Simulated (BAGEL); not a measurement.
**C2H5Si (SMILES C=C[SiH2]) at UHF/3-21G (density fitting with qzvpp-jkfit)**

What is the energy change on altering one bond length of C2H5Si at UHF/3-21G (density fitting with qzvpp-jkfit)? 

The calculation is run with BAGEL 1.2.2.

2 further runs of the same task are left out: 1 that didn't finish, 1 set aside as unsound or not needed.

### Step 1. The system as given

C2H5Si: 8 atoms, total charge 0, spin state doublet. SMILES: `C=C[SiH2]`. The coordinates come from a PBE0-D4/def2-TZVP relaxation.

Bond lengths: C1–C2 1.338 Å, C2–Si3 1.837 Å, C1–H4 1.086 Å, C1–H5 1.086 Å, C2–H6 1.089 Å, Si3–H7 1.487 Å, Si3–H8 1.487 Å. Angles: C1–C2–Si3 124.1°, C1–C2–H6 118.0°, Si3–C2–H6 117.8°, C2–C1–H4 121.8°, C2–C1–H5 122.0°, C2–Si3–H7 112.1°, C2–Si3–H8 113.3°, H4–C1–H5 116.2°, H7–Si3–H8 112.2°.

### Step 2. The energy at UHF/3-21G (density fitting with qzvpp-jkfit)

File job.json:

```json
{ "bagel": [

{
  "title": "molecule",
  "basis": "3-21g",
  "df_basis": "qzvpp-jkfit",
  "angstrom": true,
  "geometry": [
    { "atom": "C", "xyz": [      -0.408600,       0.930200,      -0.877900 ] },
    { "atom": "C", "xyz": [      -0.357700,       0.348900,       0.326600 ] },
    { "atom": "Si", "xyz": [       0.886400,      -0.913500,       0.807600 ] },
    { "atom": "H", "xyz": [       0.266200,       0.644900,      -1.679900 ] },
    { "atom": "H", "xyz": [      -1.129000,       1.708400,      -1.111700 ] },
    { "atom": "H", "xyz": [      -1.056700,       0.689200,       1.089200 ] },
    { "atom": "H", "xyz": [       1.531500,      -1.544100,      -0.375100 ] },
    { "atom": "H", "xyz": [       0.360000,      -1.921200,       1.765400 ] }
  ]
},

{ "title": "uhf", "nopen": 1 },

{ "title": "print", "file": "orbitals.molden", "orbitals": true }

]}
```

Run with:

```sh
$ BAGEL_NUM_THREADS=1 BAGEL job.json > job.out
```

Standard output:

```text
* using 1 threads per process

  ===============================================================
  ===============================================================

  *** Geometry ***

  { "atom" : "C", "xyz" : [     -0.772142,      1.757823,     -1.658991 ] },
  { "atom" : "C", "xyz" : [     -0.675955,      0.659325,      0.617185 ] },
  { "atom" : "Si", "xyz" : [      1.675053,     -1.726265,      1.526143 ] },
  { "atom" : "H", "xyz" : [      0.503045,      1.218684,     -3.174551 ] },
  { "atom" : "H", "xyz" : [     -2.133501,      3.228408,     -2.100809 ] },
  { "atom" : "H", "xyz" : [     -1.996874,      1.302399,      2.058290 ] },
  { "atom" : "H", "xyz" : [      2.894116,     -2.917926,     -0.708836 ] },
  { "atom" : "H", "xyz" : [      0.680301,     -3.630542,      3.336123 ] },

  Number of auxiliary basis functions:      368

  Since a DF basis is specified, we compute 2- and 3-index integrals:
    o Being stored without compression. Storage requirement is 0.005 GB

  Number of basis functions:       41
  Number of electrons      :       31

    * METHOD: MOLECULE                             0.09

  *** Open-shell HF ***

  === Nuclear Repulsion ===
    90.6432122332

      * DIIS with orbital gradients will be used.

  === UHF iteration (3-21g) ===
      0       -365.46251912          0.03727896           0.03
      1       -365.53116177          0.01472730           0.03
      2       -365.54394605          0.00613986           0.03
      3       -365.54670919          0.00131091           0.03
      4       -365.54795819          0.00035213           0.03
      5       -365.54844527          0.00022638           0.03
      6       -365.54874354          0.00020539           0.03
      7       -365.54896578          0.00019228           0.03
      8       -365.54999295          0.00009495           0.03
      9       -365.55017919          0.00003359           0.03
     10       -365.55018153          0.00001941           0.03
     11       -365.55018816          0.00000878           0.03
     12       -365.55018852          0.00000490           0.03
     13       -365.55018870          0.00000144           0.03
     14       -365.55018871          0.00000063           0.03
     15       -365.55018871          0.00000037           0.03
     16       -365.55018871          0.00000014           0.03
     17       -365.55018871          0.00000007           0.03
     18       -365.55018871          0.00000005           0.03
     19       -365.55018871          0.00000004           0.03
     20       -365.55018871          0.00000003           0.03
     21       -365.55018871          0.00000002           0.03
     22       -365.55018871          0.00000001           0.03
    * SCF iteration converged.

    * S^2 (UHF) is 0.9333

    * Permanent dipole moment:
           (    0.097932,    -0.259667,     0.061599) a.u.

    * METHOD: UHF                                  0.75

    * METHOD: PRINT                                0.00

  ===============================================================
```

Run time: 0.99 s. Hardware: 1 thread of Arm Neoverse V1, shared host.

### Step 3. The distorted shape

File input.json:

```json
{ "bagel" : [

{
  "title" : "molecule",
  "basis" : "3-21g",
  "df_basis" : "qzvpp-jkfit",
  "angstrom" : "true",
  "geometry" : [
    { "atom" : "C", "xyz" : [      -0.781848,       1.308938,      -1.022207 ] },
    { "atom" : "C", "xyz" : [      -0.730948,       0.727638,       0.182293 ] },
    { "atom" : "Si", "xyz" : [       0.886400,      -0.913500,       0.807600 ] },
    { "atom" : "H", "xyz" : [      -0.107048,       1.023638,      -1.824207 ] },
    { "atom" : "H", "xyz" : [      -1.502248,       2.087138,      -1.256007 ] },
    { "atom" : "H", "xyz" : [      -1.429948,       1.067938,       0.944893 ] },
    { "atom" : "H", "xyz" : [       1.531500,      -1.544100,      -0.375100 ] },
    { "atom" : "H", "xyz" : [       0.360000,      -1.921200,       1.765400 ] }
  ]
},

{ "title" : "uhf", "nopen" : 1 },

{ "title" : "print", "file" : "orbitals.molden", "orbitals" : "true" }

]}
```

Run with:

```sh
$ BAGEL_NUM_THREADS=1 BAGEL input.json > input.out
```

Standard output:

```text
* using 1 threads per process

  ===============================================================
  ===============================================================

  *** Geometry ***

  { "atom" : "C", "xyz" : [     -1.477479,      2.473534,     -1.931691 ] },
  { "atom" : "C", "xyz" : [     -1.381292,      1.375037,      0.344484 ] },
  { "atom" : "Si", "xyz" : [      1.675053,     -1.726265,      1.526143 ] },
  { "atom" : "H", "xyz" : [     -0.202291,      1.934395,     -3.447252 ] },
  { "atom" : "H", "xyz" : [     -2.838837,      3.944119,     -2.373509 ] },
  { "atom" : "H", "xyz" : [     -2.702210,      2.018110,      1.785589 ] },
  { "atom" : "H", "xyz" : [      2.894116,     -2.917926,     -0.708836 ] },
  { "atom" : "H", "xyz" : [      0.680301,     -3.630542,      3.336123 ] },

  Number of auxiliary basis functions:      368

  Since a DF basis is specified, we compute 2- and 3-index integrals:
    o Being stored without compression. Storage requirement is 0.005 GB

  Number of basis functions:       41
  Number of electrons      :       31

    * METHOD: MOLECULE                             0.10

  *** Open-shell HF ***

  === Nuclear Repulsion ===
    80.9115306104

      * DIIS with orbital gradients will be used.

  === UHF iteration (3-21g) ===
      0       -365.41853472          0.03746621           0.03
      1       -365.48461664          0.01398749           0.03
      2       -365.49442680          0.00657385           0.03
      3       -365.49647857          0.00142281           0.03
      4       -365.49691440          0.00068950           0.03
      5       -365.49702749          0.00025823           0.03
      6       -365.49716680          0.00009706           0.03
      7       -365.49725128          0.00007668           0.03
      8       -365.49732730          0.00007442           0.03
      9       -365.49737954          0.00007337           0.03
     10       -365.49767428          0.00006694           0.03
     11       -365.49787925          0.00006307           0.03
     12       -365.49818040          0.00006163           0.03
     13       -365.49833377          0.00006057           0.03
     14       -365.49869179          0.00006094           0.03
     15       -365.49889470          0.00004771           0.03
     16       -365.49899935          0.00013363           0.03
     17       -365.49909135          0.00003740           0.03
     18       -365.49911198          0.00002797           0.03
     19       -365.49912050          0.00002080           0.03
     20       -365.49912993          0.00000545           0.03
     21       -365.49912999          0.00000385           0.03
     22       -365.49913055          0.00000298           0.03
     23       -365.49913106          0.00000129           0.03
     24       -365.49913112          0.00000048           0.03
     25       -365.49913113          0.00000033           0.03
     26       -365.49913113          0.00000020           0.03
     27       -365.49913113          0.00000008           0.03
     28       -365.49913113          0.00000005           0.03
     29       -365.49913113          0.00000003           0.03
     30       -365.49913113          0.00000002           0.03
     31       -365.49913113          0.00000001           0.03
     32       -365.49913113          0.00000001           0.03
    * SCF iteration converged.

    * S^2 (UHF) is 0.9663

    * Permanent dipole moment:
           (   -0.081279,    -0.063529,    -0.051950) a.u.

    * METHOD: UHF                                  0.99

    * METHOD: PRINT                                0.01

  ===============================================================
```

Wall time 1.2 s (1 thread of Arm Neoverse V1, shared host).

### Step 4. Results

At UHF/3-21G (density fitting with qzvpp-jkfit):

| quantity | value |
| --- | --- |
| first shape: total energy | -365.55019 Eh |
| first shape: dipole moment | 0.72 D |
| first shape: ⟨S²⟩ | 0.933 |
| distorted shape: total energy | -365.49913 Eh |
| distorted shape: dipole moment | 0.29 D |
| distorted shape: ⟨S²⟩ | 0.966 |
| energy change with the C2–Si3 bond stretched from 1.837 to 2.388 Å | 1.389 eV |

**Reading.** With the C2–Si3 bond stretched from 1.837 to 2.388 Å the energy rises by 1.39 eV (32 kcal/mol). The first shape isn't relaxed at this level, so the change isn't measured from a minimum. ⟨S²⟩ (first shape) is 0.93 where a pure doublet has 0.75: the reference is spin-contaminated. ⟨S²⟩ (distorted shape) is 0.97 where a pure doublet has 0.75: the reference is spin-contaminated.
